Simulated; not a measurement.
This script makes the interaction energy of a dimer with the counterpoise correction of H3P, SMILES P with the program, Python API.

`h3p.py`:
```python
"""Interaction energy of two H3P molecules, with the counterpoise correction."""

import dft as az

FIRST = [
    ("P", (0.3429, -0.324, -0.3283)),
    ("H", (0.6129, -0.0305, 1.0005)),
    ("H", (-0.9801, -0.6411, -0.0556)),
    ("H", (0.0243, 0.9957, -0.6165)),
]
SECOND = [
    ("P", (1.2891, 2.6272, 0.4476)),
    ("H", (1.3235, 3.6059, 1.4303)),
    ("H", (1.8453, 3.4718, -0.5025)),
    ("H", (2.5325, 2.1317, 0.8145)),
]

def energy(atoms, ghosts=()):
    molecule = az.Crystal.molecule()
    for symbol, xyz in atoms:
        molecule = molecule.atom(symbol, xyz)
    calc = (
        molecule.calculation()
        .basis(gaussian="aug-cc-pVDZ")
        .functional("hf")
    )
    deck = calc.input()
    if ghosts:
        deck = deck.set(az.key.basis.gaussian.ghost_atoms, [{"symbol": s, "position_ang": list(xyz)} for s, xyz in ghosts])
    return az.Session.from_dict(deck).plan().execute().report["free_energy_ev"]

# ghost atoms carry the functions of the partner
both = energy(FIRST + SECOND)
alone = energy(FIRST) + energy(SECOND)
ghosted = energy(FIRST, SECOND) + energy(SECOND, FIRST)
print(f"dimer {both:.6f} eV")
print(f"interaction, uncorrected   {23.060548 * (both - alone):8.3f} kcal/mol")
print(f"interaction, counterpoise  {23.060548 * (both - ghosted):8.3f} kcal/mol")
print(f"basis-set superposition    {23.060548 * (alone - ghosted):8.3f} kcal/mol")
```

How large is the interaction at this pose, and how much of it is basis-set superposition?

Uncorrected it is 16.873 kcal/mol, with the counterpoise correction 17.066 kcal/mol; the difference, 0.193 kcal/mol, is the superposition error. In this basis both values are repulsive.

The output:

```console
$ python h3p.py
dimer -18637.445092 eV
interaction, uncorrected     16.873 kcal/mol
interaction, counterpoise    17.066 kcal/mol
basis-set superposition       0.193 kcal/mol
```

Notes:
- Total energies depend on the basis set; only differences at equal settings carry meaning.
- The dimer is a generated trial pose of unrelaxed monomers, not a minimum, so the figure is no binding energy, and the basis set is small.
- Hartree-Fock leaves correlation out, so bond, atomisation and ionisation energies come out well too low.
- This level lacks the dispersion part of the attraction (electrostatics and induction are there), which can decide the sign where the interaction is weak.
- Finished in 2.2 s on 1 thread of Arm Neoverse V1 (shared host), peak memory 0.22 GiB.
